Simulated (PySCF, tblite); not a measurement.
ammonium and 2 × methanol

A gas-phase complex of ammonium and 2 × methanol; charge +1, singlet. The structure comes from a short search (6 tight-binding starts) and was relaxed by PBE0-D3(BJ)/def2-SVPD; another way of binding may lie lower. No frequency run checks that it is a minimum.

Parts: 1 = ammonium ([NH4+]), atoms 1–5, charge +1; 2 = methanol (CO), atoms 6–11; 3 = methanol (CO), atoms 12–17.

Coordinates in Å:
```
N1      0.078    0.460    0.059
H2      0.090   -0.224    0.868
H3     -0.435    1.298    0.336
H4     -0.381    0.033   -0.798
H5      1.035    0.734   -0.171
C6     -1.069   -1.625    2.882
O7      0.079   -1.268    2.114
H8     -1.926   -1.092    2.453
H9     -1.257   -2.706    2.825
H10    -0.950   -1.321    3.930
H11     0.871   -1.661    2.493
C12    -0.840   -1.988   -2.510
O13    -1.057   -0.640   -2.100
H14    -0.304   -2.026   -3.468
H15    -0.226   -2.466   -1.738
H16    -1.791   -2.531   -2.592
H17    -1.627   -0.183   -2.725
```

```tsv
contact	kind (by geometry)	distance (Å)	angle (°)
H4···O13	hydrogen bond	1.614	179
H2···O7	hydrogen bond	1.625	179
```

Interaction energies are complex less parts, with the parts frozen as they stand in it; counterpoise-corrected, in kcal/mol (PySCF).

Task: Give the interaction energy at each level run.

Result: 
| level | interaction | superposition error removed |
| --- | --- | --- |
| wB97M-D3(BJ)/def2-SVPD | -43.59 | -2.33 |
| PBE0-D3(BJ)/def2-SVPD | -45.10 | -2.19 |

Task: What holds them together? Decompose the wB97M-D3(BJ)/def2-SVPD energy: frozen parts, their antisymmetrised product, then relaxation.

Result: electrostatic -51.4, Pauli repulsion +39.4, orbital relaxation -31.3, dispersion correction -2.7 kcal/mol, which sum to the value before the counterpoise correction; the Pauli term holds the exchange-correlation of the frozen density too. Of the attraction, 60 % is electrostatic, 37 % is orbital relaxation, 3 % is dispersion correction.

Task: Are the pair energies additive?

Result: The pairs sum to -47.82 kcal/mol (1–2 -24.1, 1–3 -24.2, 2–3 0.5); the rest of +4.23 is a many-body weakening.

The parts were also relaxed and run alone, at the levels used for the complex: shieldings by PBE0/pcSseg-1; core levels by delta-SCF with SCAN, pcX-2 on the ionised atom and pcseg-1 elsewhere, spin-free X2C.

Values alone: N1–H4 bond (Å): 1.027; shielding of H4 (ppm): 26.21; shielding of O13 (ppm): 332.0; shielding of H2 (ppm): 26.21; shielding of O7 (ppm): 332.0; N1 1s core level (eV): 417.00; O7 1s core level (eV): 539.00; O13 1s core level (eV): 539.00.

Task: What does binding change?

Result: 
```
              property   alone  in the complex  change
        N1–H4 bond (Å)   1.027           1.062  +0.035
 shielding of H4 (ppm)   26.21           20.45   -5.76
shielding of O13 (ppm)   332.0           329.6    -2.4
 shielding of H2 (ppm)   26.21           20.59   -5.62
 shielding of O7 (ppm)   332.0           328.9    -3.1
 N1 1s core level (eV)  417.00          412.83   -4.17
 O7 1s core level (eV)  539.00          543.60   +4.59
O13 1s core level (eV)  539.00          543.59   +4.59
```

Density functionals tend to overstate the lengthening and the red shift of so strongly bound an X–H bond.

The 4 runs behind this took 3.5 min in all, one thread each of Arm Neoverse V1 on a shared host, launched as `OMP_NUM_THREADS=1 python cluster_run.py task.json out`.
